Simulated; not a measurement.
**CH₄FO radical: a reaction over two bond lengths**

Method: UKS r2SCAN-D4/def2-SVP; program: unnamed code.

### Step 1. Reference: CH₄FO radical by itself

The input, input.yaml:

```yaml
crystal:
  periodic: [false, false, false]
  atoms:
    - { symbol: H, position_ang: [-0.091436, -0.553857, 0.250976] }
    - { symbol: O, position_ang: [-0.071332, -1.812821, 0.07162] }
    - { symbol: C, position_ang: [-0.170848, 0.821802, 0.035946] }
    - { symbol: F, position_ang: [0.869389, 1.441054, 0.626768] }
    - { symbol: H, position_ang: [0.761637, -1.865784, -0.44571] }
    - { symbol: H, position_ang: [-1.139819, 1.048446, 0.528278] }
    - { symbol: H, position_ang: [-0.157591, 0.921061, -1.067879] }
magnetization:
  spin_polarized: true
  initial_magnetization: 1
basis:
  gaussian: { orbitals: def2-SVP }
hamiltonian:
  xc: r2scan
  dispersion: d4
output:
  forces: true
relax:
  f_tol: 0.02
  max_steps: 120
  constraints: [{ distance: [0, 2] }, { distance: [0, 1] }]
  escape_saddle: false
```

Launch:

```sh
$ dft run input.yaml --threads 1 --pin off --max-ram 2560MiB --backend cpu --events-out ev --progress --plain --runs-dir out
```

What time and memory should one allow on 1 thread of Arm Neoverse V2, shared host?

About 71 s, with a peak of 0.17 GiB.
